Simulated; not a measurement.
in.yaml

```yaml
crystal:
  periodic: [false, false, false]
  atoms:
    - {symbol: As, position_ang: [0.000000, 0.000000, 0.000000]}
    - {symbol: Na, position_ang: [0.000000, 0.000000, 5.074000]}
basis:
  gaussian: {orbitals: cc-pVDZ}
magnetization: {spin_polarized: true, initial_magnetization: 2}
hamiltonian: {xc: {name: PBE-QIDH}}
correlation: {electrons: outside_noble_gas}
```

```sh
$ dft run in.yaml --threads 1 --pin off --events-out ev --progress --plain --max-ram 2393MiB
```

Output:

```
496 factors; integrals over basis functions are off by at most 4.0e-4 eV
mean field evaluation 1: about -65228.6834 eV, gradient 7.9e0 eV
mean field evaluation 2: about -65228.6848 eV, gradient 7.9e0 eV
mean field evaluation 4: about -65230.3535 eV, gradient 2.1e0 eV
mean field evaluation 8: about -65231.1420 eV, gradient 5.2e-1 eV
mean field evaluation 16: about -65231.1487 eV, gradient 5.2e-3 eV
mean field evaluation 32: about -65231.1487 eV, gradient 6.9e-3 eV
mean field evaluation 64: about -65221.9258 eV, gradient 8.3e0 eV
mean field -65231.14865949 eV, -2397.2004979758 hartree, gradient 6.3e-6 eV, S^2 2.965351; 3 other end points of the search recorded, 0 dependent functions left out
19 core orbitals not correlated: weight in the atoms' cores, before any rotation towards them, 1.000 or more for the frozen orbitals, at most 0.000 for the correlated occupied ones
reference -65231.14867362 eV, -2397.2004984948 hartree; 4, 2 occupied and 22, 24 virtual orbitals, 496 factors
second order -1.72812630 eV of doubles, -0.00000000 eV of singles
Total energy: -65231.72471572 eV, -2397.2216676515 hartree
```

Ran on 1 thread of AMD EPYC 7B13, shared host: 7.5 s wall, 0.17 GiB peak host memory.
